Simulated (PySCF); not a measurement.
PySCF input:

```python
from pyscf import gto, scf, dft

mol = gto.M(
    atom='''
    C     0.89987723   -0.63980222    0.00820165
    C     2.37731719   -0.24900855    0.01729122
    C     0.00782472    0.58561474   -0.00172371
    H     0.66398392   -1.24623472    0.88519130
    H     0.67618002   -1.25155889   -0.86828578
    H     3.01152601   -1.13632650    0.02439659
    Cl   -1.74447778    0.13955873   -0.01255726
    H     2.63841844    0.33933707   -0.86522713
    H     2.62614223    0.34469621    0.89976719
    H     0.15871891    1.20107121    0.88308760
    H     0.17103800    1.19569335   -0.88807143
    ''',
    basis='def2-tzvpd',
    charge=0,
    spin=0,
    verbose=4,
)

mf = scf.RHF(mol).density_fit(auxbasis='def2-universal-jkfit')
mf.conv_tol = 1e-9
mf.max_cycle = 100
mf.max_memory = 1500
mf.kernel()
if not mf.converged:
    mf = mf.newton()
    mf.kernel(mf.make_rdm1())
mf.analyze()
```

Task: Which total energy does the run end on?

Result: -577.24064 Eh (HF/def2-TZVPD).
